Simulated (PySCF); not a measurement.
# Solver options tried on MgF⁺

The same problem is solved with other solver options, one edit a run.

Method: each script names its method and basis; program: PySCF 2.14.0.

## 1. Starting geometry

MgF⁺: 2 atoms, charge 1, spin multiplicity 1.

Bond lengths: Mg1–F2 1.733 Å.

## 2. Base script

input.py reads:

```python
from pyscf import gto, scf, mcscf

mol = gto.M(
    atom='Mg 0 0 0; F 0 0 1.733',
    basis='cc-pvdz',
    charge=1,
    spin=0,
    symmetry=True,
    verbose=3,
)
mf = scf.RHF(mol)
mf = mf.density_fit(auxbasis='def2-universal-jkfit')
mf.kernel()
mc = mcscf.CASSCF(mf, 5, 4)
mc.kernel()
mc.analyze()
mf.dip_moment()
print('orbital energies (hartree):', mf.mo_energy[..., max(0, mol.nelec[1]-3):mol.nelec[0]+3].round(4))
```

The run is started by

```sh
$ OMP_NUM_THREADS=1 python input.py
```

The log of this run is left out.

In short: E(SCF) = -298.817169 Eh, E(CAS) − E(SCF) = -0.04972 Eh.

The bond length is a typed value, not an optimised one. The dipole of an ion depends on the origin.

## 3. DIIS space off

Edit 1 changes DIIS space: default → off.

Changes to input.py since step 2:

```diff
@@ -12,2 +12,3 @@
 mf = mf.density_fit(auxbasis='def2-universal-jkfit')
+mf.diis = False
 mf.kernel()
```

The run is started by

```sh
$ OMP_NUM_THREADS=1 python input.py
```

What it wrote:

```text
converged SCF energy = -298.817169491188
CASSCF energy = -298.866890885296
CASCI E = -298.866890885296  E(CI) = -7.58984899406136  S^2 = 0.0000000

WARN: System has nonzero charge 1; the dipole moment is origin-dependent.
Location of origin: [0. 0. 0.]

Dipole moment(X, Y, Z, Debye):  0.00000,  0.00000, -6.48421
orbital energies (hartree): [-0.7657 -0.7431 -0.7431 -0.2815 -0.1469 -0.1469]
```

Run time: 2.3 s. Hardware: 1 thread of Arm Neoverse V2, shared host.

This run: E(SCF) = -298.817169 Eh (no change), E(CAS) − E(SCF) = -0.04972 Eh.

## 4. Damping 0.8

Edit 2 changes damping: none → 0.8.

Changes to input.py since step 2:

```diff
@@ -12,2 +12,4 @@
 mf = mf.density_fit(auxbasis='def2-universal-jkfit')
+mf.damp = 0.8
+mf.diis_start_cycle = 8
 mf.kernel()
```

The run is started by

```sh
$ OMP_NUM_THREADS=1 python input.py
```

What it wrote:

```text
converged SCF energy = -298.817169491237
CASSCF energy = -298.866890885298
CASCI E = -298.866890885298  E(CI) = -7.58984906405828  S^2 = 0.0000000

WARN: System has nonzero charge 1; the dipole moment is origin-dependent.
Location of origin: [0. 0. 0.]

Dipole moment(X, Y, Z, Debye):  0.00000,  0.00000, -6.48419
orbital energies (hartree): [-0.7657 -0.7431 -0.7431 -0.2815 -0.1469 -0.1469]
```

Wall time 2.3 s (1 thread of Arm Neoverse V2, shared host).

This run: E(SCF) = -298.817169 Eh (no change), E(CAS) − E(SCF) = -0.04972 Eh.

The script also starts DIIS later, which adds to the count of cycles.

## 5. Initial guess mod_huckel

Edit 3 changes initial guess: minao → mod_huckel.

Changes to input.py since step 2:

```diff
@@ -12,2 +12,3 @@
 mf = mf.density_fit(auxbasis='def2-universal-jkfit')
+mf.init_guess = 'mod_huckel'
 mf.kernel()
```

The run is started by

```sh
$ OMP_NUM_THREADS=1 python input.py
```

What it wrote:

```text
converged SCF energy = -298.817169491237
CASSCF energy = -298.866890885299
CASCI E = -298.866890885299  E(CI) = -7.58984907110533  S^2 = 0.0000000

WARN: System has nonzero charge 1; the dipole moment is origin-dependent.
Location of origin: [0. 0. 0.]

Dipole moment(X, Y, Z, Debye):  0.00000,  0.00000, -6.48419
orbital energies (hartree): [-0.7657 -0.7431 -0.7431 -0.2815 -0.1469 -0.1469]
```

Wall time 2.3 s (1 thread of Arm Neoverse V2, shared host).

Outcome: E(SCF) = -298.817169 Eh (no change), E(CAS) − E(SCF) = -0.04972 Eh.

## 6. Initial guess hcore

Edit 4 changes initial guess: minao → hcore.

Changes to input.py since step 2:

```diff
@@ -12,2 +12,3 @@
 mf = mf.density_fit(auxbasis='def2-universal-jkfit')
+mf.init_guess = 'hcore'
 mf.kernel()
```

The run is started by

```sh
$ OMP_NUM_THREADS=1 python input.py
```

What it wrote:

```text
converged SCF energy = -298.817169491239
CASSCF energy = -298.866890885299
CASCI E = -298.866890885299  E(CI) = -7.58984906669849  S^2 = 0.0000000

WARN: System has nonzero charge 1; the dipole moment is origin-dependent.
Location of origin: [0. 0. 0.]

Dipole moment(X, Y, Z, Debye):  0.00000,  0.00000, -6.48419
orbital energies (hartree): [-0.7657 -0.7431 -0.7431 -0.2815 -0.1469 -0.1469]
```

Run time: 2.2 s. Hardware: 1 thread of Arm Neoverse V2, shared host.

This run: E(SCF) = -298.817169 Eh (no change), E(CAS) − E(SCF) = -0.04972 Eh.

## 7. Side by side

```
                     run  E(SCF) (hartree)  from base (eV)  gap (eV)                 after the SCF
                    base       -298.817169               0     12.56  CASSCF correlation -1.353 eV
          DIIS space off       -298.817169          0.0000     12.56  CASSCF correlation -1.353 eV
             damping 0.8       -298.817169          0.0000     12.56  CASSCF correlation -1.353 eV
initial guess mod_huckel       -298.817169          0.0000     12.56  CASSCF correlation -1.353 eV
     initial guess hcore       -298.817169          0.0000     12.56  CASSCF correlation -1.353 eV
```

Wall time on 1 thread of Arm Neoverse V2, shared host, start-up included: base 2.3 s; DIIS space off 2.3 s; damping 0.8 2.3 s; initial guess mod_huckel 2.3 s; initial guess hcore 2.2 s.

**Reading.** No change of the SCF energy comes from DIIS space off or damping 0.8 or initial guess mod_huckel or initial guess hcore.
